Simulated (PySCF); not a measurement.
These compounds are isomers of formula C₆H₁₀.

A. SMILES C#CC(C)(C)C
B. `C=C1CC(C)C1`
C. `C(C)[C@@H]1[C@H]2C[C@@H]12`

Spectrum 1. ¹H NMR (500 MHz, computed): δ 1.60 (m, 2H), 1.26 (m, 2H), 1.15 (m, 1H), 1.05 (t, 3H), 0.44 (m, 1H), 0.19 (m, 1H). ¹³C{¹H} NMR (computed): δ 46.7 (CH), 28.2 (CH2), 27.3 (CH2), 16.8 (CH3), 4.8 (CH).

Spectrum 2. ¹H NMR (500 MHz, computed): δ 5.25 (s, 2H), 2.96 (m, 2H), 2.30 (m, 1H), 2.29 (m, 2H), 1.13 (d, 3H). ¹³C{¹H} NMR (computed): δ 154.2 (C), 115.3 (CH2), 39.1 (CH2), 25.1 (CH), 24.7 (CH3).

Spectrum 3. ¹H NMR (500 MHz, computed): δ 1.53 (s, 1H), 1.30 (s, 9H). ¹³C{¹H} NMR (computed): δ 97.7 (C), 74.2 (CH), 32.9 (CH3), 27.6 (C).

Computed data (PySCF 2.14.0 with density-fitted response routines): NMR shieldings at PBE0/pcSseg-1/GIAO, GFN2-xTB geometry. Non-relativistic Hamiltonian, a single conformation, isolated molecule, averaged over atoms made equivalent by symmetry, fast rotation or ring inversion.

Referencing at the same level of theory: TMS for ¹H and ¹³C. Where no couplings were computed, multiplicities follow the n + 1 count of equivalent neighbours, and m marks all less simple cases (inequivalent or close neighbours, rings, F or P nearby). Shifts are as computed. Against solution values, carbons near 30 ppm lie about +3 ppm off and those near 130 ppm about +5 ppm. Of 1211 compounds with measured shifts, 218 miss one by over three times the rms of a fit or turn the order of signals round; such compounds aren't used in these exercises.

Match each spectrum to its structure.

## Answers

1–C, 2–B, 3–A.

- Spectrum 1 (C): 5 ¹³C signals; δC 46.7 is a three-membered-ring carbon; δC 28.2 is an sp3 CH2.
- Spectrum 2 (B): 5 ¹³C signals; δC 154.2 is a fully substituted alkene carbon; δC 115.3 is a terminal =CH2 carbon.
- Spectrum 3 (A): 4 ¹³C signals; δC 97.7 is an alkyne carbon; δC 74.2 is a terminal alkyne carbon.

Run times: 3 timed runs behind this (PBE0/pcSseg-1 NMR shielding; inputs of 16 atoms) took 15 to 61 s of wall time each, on one thread (processor not recorded).
